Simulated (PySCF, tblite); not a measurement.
# C₃H₉Ga: bond homolysis, part 2 of 3

tblite 0.8.0 and PySCF 2.14.0. Atoms count from 0. The steps go on from the part before.

## Step 11: Geometry optimisation at PBE0-D3(BJ)/def2-SVP

This step treats C3H8Ga radical, labelled `[CH2][Ga]([CH3])[CH3]` (the label fixes atoms and charge, not where charge and spin sit).

Job settings and geometry (Å):

```
{"job": {"xc": "PBE0", "basis": "def2-SVP", "d3": "d3bj", "grid": 1, "kind": "geom"}, "charge": 0, "multiplicity": 2}
C     -1.682426     0.900808     0.253836
Ga    -0.023677    -0.117183     0.164644
C      1.670598     0.840768     0.479738
C     -0.101133    -2.040945    -0.259017
H     -1.721295     1.980478     0.451444
H     -2.677310     0.458094     0.111275
H      1.799573     1.649030    -0.274646
H      2.552656     0.171604     0.431644
H      1.652950     1.332844     1.476971
H     -0.215863    -2.171540    -1.358003
H      0.824052    -2.567627     0.046707
H     -0.972509    -2.532159     0.220096
```

Log:

```text
step   0  E = -2043.19729797  max force = 0.005748
step   1  E = -2043.19341925  max force = 0.020522
step   2  E = -2043.19662961  max force = 0.010388
step   3  E = -2043.19753550  max force = 0.001694
step   4  E = -2043.19758344  max force = 0.001086
step   5  E = -2043.19760490  max force = 0.000194
step   6  E = -2043.19760771  max force = 0.000117
optimisation converged
```

Run time: 56 s. Hardware: 1 thread of Arm Neoverse V1, shared host; peak memory 0.69 GiB.

Along the way: (the energy doesn't fall at every step)

| step | energy from step 0 (eV) | largest force component (eV/Å) |
| --- | --- | --- |
| 0 | 0.0000 | 0.2956 |
| 1 | 0.1055 | 1.0553 |
| 2 | 0.0182 | 0.5342 |
| 3 | -0.0065 | 0.0871 |
| 4 | -0.0078 | 0.0558 |
| 5 | -0.0084 | 0.0100 |
| 6 | -0.0084 | 0.0060 |

Close pairs (by a distance rule), those that changed most:

| bond | before (Å) | after (Å) | change (Å) |
| --- | --- | --- | --- |
| C2–H6 | 1.113 | 1.103 | -0.010 |
| C2–H8 | 1.112 | 1.102 | -0.010 |
| C3–H9 | 1.113 | 1.104 | -0.009 |
| C2–H7 | 1.108 | 1.100 | -0.008 |
| C3–H11 | 1.109 | 1.101 | -0.008 |
| C3–H10 | 1.108 | 1.100 | -0.008 |
| Ga1–C2 | 1.972 | 1.971 | -0.000 |
| C0–Ga1 | 1.948 | 1.949 | +0.000 |

The next job starts from the end point, and lists it.

| at the end point | value |
| --- | --- |
| point group (found at 0.08 Å tolerance) | C1 |
| rotational constants (GHz, main isotopes) | 5.445, 4.845, 2.648 |
| dipole moment (D) | 0.13 |
| ⟨S²⟩ | 0.754 |

## Step 12: Harmonic vibrations (C₃H₈Ga radical): PBE0-D3(BJ)/def2-SVP

Job settings and geometry (Å):

```
{"job": {"xc": "PBE0", "basis": "def2-SVP", "d3": "d3bj", "grid": 2, "kind": "hessian"}, "charge": 0, "multiplicity": 2}
C     -1.662490     0.917726     0.267098
Ga    -0.014205    -0.116756     0.167606
C      1.691503     0.825927     0.463496
C     -0.133909    -2.038978    -0.251869
H     -1.691345     1.997094     0.467221
H     -2.661880     0.484657     0.126942
H      1.835811     1.602743    -0.305790
H      2.561544     0.153641     0.438047
H      1.680942     1.344086     1.436356
H     -0.283944    -2.170299    -1.337315
H      0.778868    -2.587290     0.024579
H     -0.995358    -2.508372     0.248294
```

Log:

```text
coarse grid: 42736 points
cycle   1  E = -2043.1268383114  dE = -5.971e-01  |g| = 4.267e-01  |ddm| = 2.352e+00
cycle   2  E = -2043.0998585514  dE =  2.698e-02  |g| = 5.167e-01  |ddm| = 7.396e-01
cycle   3  E = -2043.1973120229  dE = -9.745e-02  |g| = 2.494e-02  |ddm| = 4.090e-01
cycle   4  E = -2043.1974872220  dE = -1.752e-04  |g| = 1.511e-02  |ddm| = 3.532e-02
cycle   5  E = -2043.1976024617  dE = -1.152e-04  |g| = 1.639e-03  |ddm| = 1.568e-02
cycle   6  E = -2043.1976069210  dE = -4.459e-06  |g| = 7.979e-04  |ddm| = 4.349e-03
final grid: 89896 points
cycle   7  E = -2043.1976134075  dE = -5.255e-07  |g| = 5.796e-04  |ddm| = 2.026e-03
cycle   8  E = -2043.1976134610  dE = -5.354e-08  |g| = 6.510e-04  |ddm| = 1.415e-03
cycle   9  E = -2043.1976136685  dE = -2.075e-07  |g| = 1.121e-04  |ddm| = 6.729e-04
cycle  10  E = -2043.1976136784  dE = -9.842e-09  |g| = 4.731e-05  |ddm| = 1.618e-04
cycle  11  E = -2043.1976136817  dE = -3.359e-09  |g| = 1.124e-05  |ddm| = 1.481e-04
cycle  12  E = -2043.1976136818  dE = -4.638e-11  |g| = 1.504e-06  |ddm| = 1.212e-05
converged SCF energy = -2043.1976136818

mode    cm-1
  1     -35.1
  2     -19.8
  3     151.9
  4     155.6
  5     160.5
  6     195.2
  7     539.8
  8     585.8
  9     598.8
 10     607.6
 11     623.5
 12     625.1
 13     709.2
 14     743.0
 15     764.2
 16    1214.5
 17    1217.1
 18    1365.7
 19    1421.5
 20    1426.9
 21    1429.2
 22    1432.2
 23    3049.0
 24    3050.1
 25    3123.9
 26    3143.5
 27    3144.0
 28    3168.7
 29    3169.6
 30    3227.9
ZPE 245.826  H(298)-E 270.365  G(298)-E 158.839 kJ/mol  S 374.06 J/(mol K)
```

Wall time 7.3 min (1 thread of Arm Neoverse V1, shared host); peak memory 1.9 GiB.

Zero-point energy 245.83 kJ/mol (xTB gave 231.41). The log holds an imaginary mode, so this geometry is no minimum and the value is not that of one.

## Step 13: Single point (C₃H₈Ga radical): M06-2X/def2-TZVP

Geometry: PBE0-D3(BJ)/def2-SVP.

Settings changed since step 12:

```diff
@@ -1,2 +1,2 @@
-{"job": {"xc": "PBE0", "basis": "def2-SVP", "d3": "d3bj", "grid": 2, "kind": "hessian"}, "charge": 0, "multiplicity": 2}
+{"job": {"kind": "sp", "xc": "M06-2X", "basis": "def2-TZVP", "grid": 3}, "charge": 0, "multiplicity": 2}
 C     -1.662490     0.917726     0.267098
```

Log:

```text
coarse grid: 42736 points
cycle   1  E = -2043.8495791142  dE = -5.100e-01  |g| = 3.883e-01  |ddm| = 1.724e+00
cycle   2  E = -2043.8570072694  dE = -7.428e-03  |g| = 4.026e-01  |ddm| = 4.920e-01
cycle   3  E = -2043.8992612850  dE = -4.225e-02  |g| = 2.513e-02  |ddm| = 2.223e-01
cycle   4  E = -2043.8994320424  dE = -1.708e-04  |g| = 1.618e-02  |ddm| = 2.977e-02
cycle   5  E = -2043.8995484020  dE = -1.164e-04  |g| = 2.298e-03  |ddm| = 1.238e-02
cycle   6  E = -2043.8995554712  dE = -7.069e-06  |g| = 1.006e-03  |ddm| = 4.457e-03
final grid: 141728 points
cycle   7  E = -2043.9011000680  dE = -7.258e-06  |g| = 1.409e-03  |ddm| = 8.866e-03
cycle   8  E = -2043.9011004074  dE = -3.394e-07  |g| = 1.451e-03  |ddm| = 1.737e-03
cycle   9  E = -2043.9011009166  dE = -5.093e-07  |g| = 1.810e-04  |ddm| = 7.654e-04
cycle  10  E = -2043.9011009588  dE = -4.221e-08  |g| = 1.072e-04  |ddm| = 3.439e-04
cycle  11  E = -2043.9011009675  dE = -8.687e-09  |g| = 2.631e-05  |ddm| = 1.392e-04
converged SCF energy = -2043.9011009675
```

It took 37 s on 1 thread of Arm Neoverse V1, shared host; peak memory 0.88 GiB.

## Step 14: Relaxing the molecule with GFN2-xTB

This step treats CH₃ radical, labelled `[CH3]` (the label fixes atoms and charge, not where charge and spin sit).

Job settings and geometry (Å):

```
{"job": {"kind": "relax", "xc": "GFN2-xTB", "basis": "xTB"}, "charge": 0, "multiplicity": 2}
C     -1.286900     1.445100     0.106700
H     -1.119900     2.149500    -0.749900
H     -1.178600     2.038500     1.037400
H     -2.348100     1.122700     0.018500
```

Log:

```text
step      E/eV     max force
  0     -96.52726    3.283
  1     -96.69925    1.991
  2     -96.82337    0.891
  3     -96.88994    0.684
  4     -96.94900    0.167
  5     -96.95058    0.177
  6     -96.95295    0.115
  7     -96.95331    0.028
  8     -96.95333    0.015
  9     -96.95335    0.012
 10     -96.95336    0.008
```

Step by step:

| step | energy from step 0 (eV) | largest force (eV/Å) |
| --- | --- | --- |
| 0 | 0.0000 | 3.2830 |
| 1 | -0.1720 | 1.9910 |
| 2 | -0.2961 | 0.8908 |
| 3 | -0.3627 | 0.6844 |
| 4 | -0.4217 | 0.1665 |
| 5 | -0.4233 | 0.1774 |
| 6 | -0.4257 | 0.1154 |
| 7 | -0.4261 | 0.0277 |
| 8 | -0.4261 | 0.0150 |
| 9 | -0.4261 | 0.0116 |
| 10 | -0.4261 | 0.0076 |

Close pairs (by a distance rule), those that changed most:

| bond | before (Å) | after (Å) | change (Å) |
| --- | --- | --- | --- |
| C0–H1 | 1.122 | 1.067 | -0.054 |
| C0–H3 | 1.113 | 1.067 | -0.045 |
| C0–H2 | 1.109 | 1.067 | -0.042 |

The next job starts from the end point, and lists it.

## Step 15: Vibrational analysis with GFN2-xTB

Job settings and geometry (Å):

```
{"job": {"kind": "ir", "xc": "GFN2-xTB", "basis": "xTB"}, "charge": 0, "multiplicity": 2}
C     -1.483790     1.689473     0.102980
H     -1.032042     2.084354    -0.779600
H     -1.107221     1.963157     1.063461
H     -2.310420     1.018701     0.025864
```

Log:

```text
mode    cm-1     km/mol
  1     490.7     77.11
  2    1351.2      2.58
  3    1352.1      2.57
  4    3153.5      0.00
  5    3246.4     19.15
  6    3247.4     19.12
ZPE 76.808  H(298)-E 87.378  G(298)-E 29.317 kJ/mol  S 194.74 J/(mol K)
```

The strongest bands and the atoms that carry them (share of the mass-weighted mode):

| cm⁻¹ | km/mol | atoms |
| --- | --- | --- |
| 491 | 77.1 | H1 27 %, H3 27 %, H2 27 %, C0 20 % |
| 1351 | 2.6 | H1 57 %, H3 27 % |
| 1352 | 2.6 | H2 54 %, H3 33 % |
| 3246 | 19.1 | H2 49 %, H3 41 %, C0 10 % |
| 3247 | 19.1 | H1 60 %, H3 19 %, H2 11 %, C0 10 % |

## Step 16: Geometry optimisation at PBE0-D3(BJ)/def2-SVP

This step treats CH3 radical, labelled `[CH3]` (the label fixes atoms and charge, not where charge and spin sit).

Job settings and geometry (Å):

```
{"job": {"xc": "PBE0", "basis": "def2-SVP", "d3": "d3bj", "grid": 1, "kind": "geom"}, "charge": 0, "multiplicity": 2}
C     -1.483790     1.689473     0.102980
H     -1.032042     2.084354    -0.779600
H     -1.107221     1.963157     1.063461
H     -2.310420     1.018701     0.025864
```

Log:

```text
step   0  E = -39.75282675  max force = 0.015507
step   1  E = -39.75392599  max force = 0.000650
step   2  E = -39.75392830  max force = 0.000042
optimisation converged
```

Run time: 0.75 s. Hardware: 1 thread of Arm Neoverse V1, shared host.

The steps of the relaxation:

| step | energy from step 0 (eV) | largest force component (eV/Å) |
| --- | --- | --- |
| 0 | 0.0000 | 0.7974 |
| 1 | -0.0299 | 0.0334 |
| 2 | -0.0300 | 0.0022 |

Close pairs (by a distance rule), those that changed most:

| bond | before (Å) | after (Å) | change (Å) |
| --- | --- | --- | --- |
| C0–H1 | 1.067 | 1.090 | +0.023 |
| C0–H3 | 1.067 | 1.090 | +0.023 |
| C0–H2 | 1.067 | 1.090 | +0.023 |

The next job starts from the end point, and lists it.

| at the end point | value |
| --- | --- |
| point group (found at 0.08 Å tolerance) | D3h |
| rotational constants (GHz, main isotopes) | 281.2, 281.1, 140.6 |
| dipole moment (D) | 0.00 |
| ⟨S²⟩ | 0.754 |

## Step 17: Harmonic vibrations (CH₃ radical): PBE0-D3(BJ)/def2-SVP

Job settings and geometry (Å):

```
{"job": {"xc": "PBE0", "basis": "def2-SVP", "d3": "d3bj", "grid": 2, "kind": "hessian"}, "charge": 0, "multiplicity": 2}
C     -1.483454     1.689038     0.103231
H     -1.022369     2.092616    -0.798701
H     -1.098840     1.969062     1.084383
H     -2.328707     1.004718     0.024091
```

Log:

```text
coarse grid: 2952 points
cycle   1  E = -39.7410268886  dE = -1.972e-01  |g| = 9.852e-02  |ddm| = 1.180e+00
cycle   2  E = -39.7441040598  dE = -3.077e-03  |g| = 7.626e-02  |ddm| = 1.638e-01
cycle   3  E = -39.7473891449  dE = -3.285e-03  |g| = 1.059e-02  |ddm| = 7.501e-02
cycle   4  E = -39.7474902941  dE = -1.011e-04  |g| = 1.925e-03  |ddm| = 1.485e-02
cycle   5  E = -39.7474968519  dE = -6.558e-06  |g| = 2.660e-04  |ddm| = 4.979e-03
final grid: 27328 points
cycle   6  E = -39.7539285374  dE = -5.008e-06  |g| = 2.015e-03  |ddm| = 5.090e-03
cycle   7  E = -39.7539289278  dE = -3.904e-07  |g| = 1.863e-03  |ddm| = 3.423e-03
cycle   8  E = -39.7539308596  dE = -1.932e-06  |g| = 3.897e-05  |ddm| = 1.639e-03
cycle   9  E = -39.7539308622  dE = -2.598e-09  |g| = 1.048e-05  |ddm| = 8.556e-05
cycle  10  E = -39.7539308624  dE = -2.030e-10  |g| = 1.668e-06  |ddm| = 2.884e-05
cycle  11  E = -39.7539308624  dE = -2.728e-12  |g| = 3.385e-07  |ddm| = 3.001e-06
converged SCF energy = -39.7539308624

mode    cm-1
  1     471.5
  2    1373.1
  3    1373.2
  4    3121.6
  5    3329.5
  6    3329.7
ZPE 77.749  H(298)-E 88.354  G(298)-E 30.074 kJ/mol  S 195.47 J/(mol K)
```

It took 4 s on 1 thread of Arm Neoverse V1, shared host.

Zero-point energy 77.75 kJ/mol (xTB gave 76.81).

## Step 18: Optimising the geometry with GFN2-xTB

This step treats C2H6Ga radical, labelled `[CH3][Ga][CH3]` (the label fixes atoms and charge, not where charge and spin sit).

Job settings and geometry (Å):

```
{"job": {"kind": "relax", "xc": "GFN2-xTB", "basis": "xTB"}, "charge": 0, "multiplicity": 2}
Ga     0.021600    -0.036200     0.081900
C      1.904900     0.408800     0.329700
C     -0.591500    -1.890500    -0.207300
H      2.224300     1.241500    -0.326800
H      2.575100    -0.463200     0.185400
H      2.066800     0.742900     1.379500
H     -0.946900    -1.986700    -1.266300
H      0.187300    -2.622600    -0.023500
H     -1.468500    -2.124400     0.424600
```

Log:

```text
step      E/eV     max force
  0    -229.71720    2.248
  1    -229.86726    1.488
  2    -229.95846    0.812
  3    -229.99848    0.471
  4    -230.03043    0.403
  5    -230.04376    0.261
  6    -230.05533    0.280
  7    -230.06547    0.282
  8    -230.07363    0.304
  9    -230.07916    0.232
 10    -230.08370    0.182
 11    -230.09019    0.244
 12    -230.09602    0.193
 13    -230.09796    0.079
 14    -230.09830    0.027
 15    -230.09836    0.019
 16    -230.09838    0.017
 17    -230.09842    0.015
 18    -230.09844    0.012
 19    -230.09846    0.013
 20    -230.09847    0.015
 21    -230.09850    0.016
 22    -230.09855    0.021
 23    -230.09860    0.022
 24    -230.09864    0.014
 25    -230.09865    0.010
 26    -230.09866    0.011
 27    -230.09867    0.009
 28    -230.06203    0.806
 29    -230.08678    0.431
 30    -230.09565    0.217
 31    -230.09643    0.162
 32    -230.09763    0.021
 33    -230.09765    0.018
 34    -230.09768    0.010
```

Step by step: (not every step is listed) (the energy doesn't fall at every step)

| step | energy from step 0 (eV) | largest force (eV/Å) |
| --- | --- | --- |
| 0 | 0.0000 | 2.2478 |
| 1 | -0.1501 | 1.4879 |
| 2 | -0.2413 | 0.8123 |
| 3 | -0.2813 | 0.4713 |
| 4 | -0.3132 | 0.4028 |
| 5 | -0.3266 | 0.2609 |
| 6 | -0.3381 | 0.2801 |
| 7 | -0.3483 | 0.2823 |
| 8 | -0.3564 | 0.3038 |
| 10 | -0.3665 | 0.1822 |
| 12 | -0.3788 | 0.1929 |
| 14 | -0.3811 | 0.0271 |
| 16 | -0.3812 | 0.0172 |
| 18 | -0.3812 | 0.0122 |
| 20 | -0.3813 | 0.0151 |
| 22 | -0.3813 | 0.0213 |
| 24 | -0.3814 | 0.0141 |
| 26 | -0.3815 | 0.0106 |
| 28 | -0.3448 | 0.8056 |
| 29 | -0.3696 | 0.4310 |
| 30 | -0.3785 | 0.2174 |
| 31 | -0.3792 | 0.1623 |
| 32 | -0.3804 | 0.0211 |
| 33 | -0.3804 | 0.0181 |
| 34 | -0.3805 | 0.0097 |

Close pairs (by a distance rule), those that changed most:

| bond | before (Å) | after (Å) | change (Å) |
| --- | --- | --- | --- |
| Ga0–C1 | 1.951 | 2.164 | +0.213 |
| Ga0–C2 | 1.974 | 2.164 | +0.190 |
| C2–H6 | 1.121 | 1.091 | -0.030 |
| C1–H5 | 1.114 | 1.091 | -0.022 |
| C1–H4 | 1.109 | 1.092 | -0.017 |
| C1–H3 | 1.107 | 1.092 | -0.016 |
| C2–H8 | 1.106 | 1.091 | -0.015 |
| C2–H7 | 1.085 | 1.092 | +0.007 |

The final coordinates are the input of the step that follows.

## Step 19: Harmonic vibrations with GFN2-xTB

Job settings and geometry (Å):

```
{"job": {"kind": "ir", "xc": "GFN2-xTB", "basis": "xTB"}, "charge": 0, "multiplicity": 2}
Ga    -0.100520     0.085641     0.090433
C      2.004273     0.497910     0.376773
C     -0.700016    -1.963254    -0.264967
H      2.402932     1.100913    -0.441115
H      2.531721    -0.458066     0.396834
H      2.190787     1.021805     1.315891
H     -1.099242    -2.094823    -1.272173
H      0.183654    -2.594728    -0.153227
H     -1.456228    -2.288113     0.451804
```

Log:

```text
mode    cm-1     km/mol
  1     -72.6      0.01
  2     -59.1      0.08
  3      97.7      0.67
  4     353.8     19.71
  5     390.8     54.00
  6     463.0     24.72
  7     477.1      0.46
  8     485.1     56.78
  9     533.5     70.70
 10    1163.6     91.40
 11    1211.1      0.02
 12    1445.3      0.01
 13    1446.4      0.58
 14    1449.5      1.88
 15    1453.8      0.12
 16    2944.4      3.36
 17    2946.9      2.75
 18    2958.5     51.45
 19    2960.3     58.34
 20    2961.2     48.74
 21    2961.6     30.86
ZPE 172.474  H(298)-E 192.916  G(298)-E 91.976 kJ/mol  S 338.55 J/(mol K)
```

The strongest bands and the atoms that carry them (share of the mass-weighted mode):

| cm⁻¹ | km/mol | atoms |
| --- | --- | --- |
| 391 | 54.0 | C1 32 %, C2 31 %, Ga0 23 % |
| 485 | 56.8 | H3 26 %, H6 20 %, H5 19 %, H8 16 % |
| 534 | 70.7 | H4 27 %, H7 26 % |
| 1164 | 91.4 | H5 14 %, H3 14 %, H8 14 %, H4 14 % |
| 2958 | 51.5 | H3 53 %, H4 17 % |
| 2960 | 58.3 | H6 32 %, H7 22 %, H8 14 %, H3 13 % |
| 2961 | 48.7 | H5 64 % |
| 2962 | 30.9 | H8 51 %, H6 38 % |

## Step 20: Optimising the geometry at PBE0-D3(BJ)/def2-SVP

This step treats C₂H₆Ga radical, labelled `[CH3][Ga][CH3]` (the label fixes atoms and charge, not where charge and spin sit).

Settings changed since step 19:

```diff
@@ -1,2 +1,2 @@
-{"job": {"kind": "ir", "xc": "GFN2-xTB", "basis": "xTB"}, "charge": 0, "multiplicity": 2}
+{"job": {"xc": "PBE0", "basis": "def2-SVP", "d3": "d3bj", "grid": 1, "kind": "geom"}, "charge": 0, "multiplicity": 2}
 Ga    -0.100520     0.085641     0.090433
```

Log:

```text
step   0  E = -2003.97164181  max force = 0.025827
step   1  E = -2003.97952359  max force = 0.013589
step   2  E = -2003.98167181  max force = 0.001809
step   3  E = -2003.98186816  max force = 0.001044
step   4  E = -2003.98198166  max force = 0.000708
step   5  E = -2003.98199279  max force = 0.000528
step   6  E = -2003.98199620  max force = 0.000154
optimisation converged
```

Wall time 29 s (1 thread of Arm Neoverse V1, shared host).

Along the way:

| step | energy from step 0 (eV) | largest force component (eV/Å) |
| --- | --- | --- |
| 0 | 0.0000 | 1.3281 |
| 1 | -0.2145 | 0.6988 |
| 2 | -0.2729 | 0.0930 |
| 3 | -0.2783 | 0.0537 |
| 4 | -0.2814 | 0.0364 |
| 5 | -0.2817 | 0.0272 |
| 6 | -0.2818 | 0.0079 |

Distances of close pairs at the start and the end, largest changes first:

| bond | before (Å) | after (Å) | change (Å) |
| --- | --- | --- | --- |
| Ga0–C2 | 2.164 | 1.998 | -0.166 |
| Ga0–C1 | 2.164 | 1.998 | -0.166 |
| C2–H6 | 1.091 | 1.102 | +0.011 |
| C1–H3 | 1.092 | 1.102 | +0.011 |
| C2–H7 | 1.092 | 1.102 | +0.010 |
| C1–H4 | 1.092 | 1.102 | +0.010 |
| C1–H5 | 1.091 | 1.101 | +0.010 |
| C2–H8 | 1.091 | 1.101 | +0.010 |

The final coordinates are the input of the step that follows.

| at the end point | value |
| --- | --- |
| point group (found at 0.08 Å tolerance) | Cs |
| rotational constants (GHz, main isotopes) | 18.349, 4.919, 4.078 |
| dipole moment (D) | 0.62 |
| ⟨S²⟩ | 0.752 |

## Step 21: Harmonic vibrations (C₂H₆Ga radical): PBE0-D3(BJ)/def2-SVP

Job settings and geometry (Å):

```
{"job": {"xc": "PBE0", "basis": "def2-SVP", "d3": "d3bj", "grid": 2, "kind": "hessian"}, "charge": 0, "multiplicity": 2}
Ga    -0.010249    -0.014179     0.098414
C      1.922900     0.414179     0.363596
C     -0.614253    -1.887544    -0.242939
H      2.279682     1.045959    -0.466108
H      2.533413    -0.502424     0.401401
H      2.069411     0.984986     1.293799
H     -1.033910    -1.962315    -1.259315
H      0.222080    -2.599001    -0.149501
H     -1.411717    -2.172357     0.460911
```

Log:

```text
coarse grid: 32608 points
cycle   1  E = -2003.9135706657  dE = -5.751e-01  |g| = 4.032e-01  |ddm| = 2.052e+00
cycle   2  E = -2003.8768969024  dE =  3.667e-02  |g| = 5.079e-01  |ddm| = 8.105e-01
cycle   3  E = -2003.9818425274  dE = -1.049e-01  |g| = 1.436e-02  |ddm| = 4.314e-01
cycle   4  E = -2003.9819473839  dE = -1.049e-04  |g| = 1.021e-02  |ddm| = 4.188e-02
cycle   5  E = -2003.9819929985  dE = -4.561e-05  |g| = 1.874e-03  |ddm| = 1.334e-02
cycle   6  E = -2003.9819957809  dE = -2.782e-06  |g| = 5.825e-04  |ddm| = 4.302e-03
final grid: 67944 points
cycle   7  E = -2003.9820191671  dE = -3.067e-07  |g| = 3.846e-04  |ddm| = 1.918e-03
cycle   8  E = -2003.9820192028  dE = -3.570e-08  |g| = 3.846e-04  |ddm| = 9.274e-04
cycle   9  E = -2003.9820192888  dE = -8.600e-08  |g| = 6.362e-05  |ddm| = 4.322e-04
cycle  10  E = -2003.9820192924  dE = -3.561e-09  |g| = 2.651e-05  |ddm| = 1.189e-04
cycle  11  E = -2003.9820192934  dE = -1.021e-09  |g| = 1.426e-05  |ddm| = 1.097e-04
cycle  12  E = -2003.9820192935  dE = -6.003e-11  |g| = 1.306e-06  |ddm| = 1.334e-05
converged SCF energy = -2003.9820192935

mode    cm-1
  1     -54.0
  2     -49.2
  3     151.7
  4     502.3
  5     553.7
  6     589.3
  7     631.7
  8     651.2
  9     750.3
 10    1173.6
 11    1187.0
 12    1412.5
 13    1412.7
 14    1415.3
 15    1424.9
 16    3043.2
 17    3044.0
 18    3154.7
 19    3155.3
 20    3162.3
 21    3162.7
ZPE 183.516  H(298)-E 202.134  G(298)-E 104.807 kJ/mol  S 326.44 J/(mol K)
```

Wall time 2.7 min (1 thread of Arm Neoverse V1, shared host); peak memory 1.5 GiB.

Zero-point energy 183.52 kJ/mol (xTB gave 172.47). The log holds an imaginary mode, so this geometry is no minimum and the value is not that of one.

## Step 22: Geometry optimisation at PBE0-D3(BJ)/def2-SVP

This step treats C₂H₆Ga radical, labelled `[CH3][Ga][CH3]` (the label fixes atoms and charge, not where charge and spin sit).

Job settings and geometry (Å):

```
{"job": {"xc": "PBE0", "basis": "def2-SVP", "d3": "d3bj", "grid": 1, "kind": "geom"}, "charge": 0, "multiplicity": 2}
Ga    -0.010491    -0.014268     0.099607
C      1.924359     0.414979     0.351970
C     -0.615161    -1.888281    -0.236176
H      2.256004     1.142047    -0.415230
H      2.549609    -0.496123     0.284118
H      2.078658     0.888546     1.341323
H     -0.894672    -1.986726    -1.309482
H      0.194622    -2.613481    -0.009167
H     -1.515286    -2.134054     0.365924
```

Log:

```text
step   0  E = -2003.98177835  max force = 0.006518
step   1  E = -2003.98082603  max force = 0.013739
step   2  E = -2003.98192773  max force = 0.001939
step   3  E = -2003.98197341  max force = 0.000514
step   4  E = -2003.98199773  max force = 0.000572
step   5  E = -2003.98200237  max force = 0.000334
optimisation converged
```

Wall time 25 s (1 thread of Arm Neoverse V1, shared host).

Along the way: (the energy doesn't fall at every step)

| step | energy from step 0 (eV) | largest force component (eV/Å) |
| --- | --- | --- |
| 0 | 0.0000 | 0.3352 |
| 1 | 0.0259 | 0.7065 |
| 2 | -0.0041 | 0.0997 |
| 3 | -0.0053 | 0.0264 |
| 4 | -0.0060 | 0.0294 |
| 5 | -0.0061 | 0.0172 |

Close pairs (by a distance rule), those that changed most:

| bond | before (Å) | after (Å) | change (Å) |
| --- | --- | --- | --- |
| C2–H6 | 1.113 | 1.102 | -0.011 |
| C2–H8 | 1.110 | 1.100 | -0.010 |
| C2–H7 | 1.110 | 1.102 | -0.009 |
| C1–H5 | 1.108 | 1.101 | -0.007 |
| C1–H3 | 1.108 | 1.102 | -0.006 |
| C1–H4 | 1.107 | 1.102 | -0.005 |
| Ga0–C2 | 1.998 | 1.998 | +0.000 |
| Ga0–C1 | 1.998 | 1.998 | +0.000 |

The final coordinates are the input of the step that follows.

| at the end point | value |
| --- | --- |
| rotational constants (GHz, main isotopes) | 18.269, 4.927, 4.079 |
| dipole moment (D) | 0.61 |
| ⟨S²⟩ | 0.752 |

(Part 2 of 3 ends here.)
